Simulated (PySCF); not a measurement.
Input file for PySCF: R-B3LYP/6-31G* on C3H4 (SMILES C=C=C) with ghost functions, monomers drawn apart or pushed together.

```python
from pyscf import gto, scf, dft, mp
from pyscf.data.elements import chemcore

mol = gto.M(
    atom='''
    C    -0.39450921    0.86145370    4.35500405
    C     0.11067610   -0.33661963    4.36968041
    C     0.61572115   -1.53393571    4.37143214
    H     0.23208092    1.73439944    4.21291840
    H    -1.45801276    1.02614062    4.48343265
    H     0.70734687   -2.10327648    3.45356358
    H     0.96001963   -2.00004751    5.28725600
    ghost-Si   -0.11372650    0.34635933    0.25170493
    ghost-H    1.22810016    0.62145495    0.80930205
    ghost-H   -0.01520119    0.24655025   -1.22423471
    ghost-H   -1.03985490    1.44551966    0.60097186
    ghost-H   -0.62711920   -0.93334844    0.78729461
    ''',
    basis='6-31g*',
    cart=True,
    charge=0, spin=0, verbose=3, max_memory=1800)
mf = dft.RKS(mol, xc='b3lyp')
mf.conv_tol = 1e-8
mf.max_cycle = 100
mf.kernel()
if not mf.converged:
    mf = mf.newton().run(mf.mo_coeff, mf.mo_occ)
```

It printed:

```
converged SCF energy = -116.658513920212
```

The run converged.

Cost: very roughly 8 core-seconds.
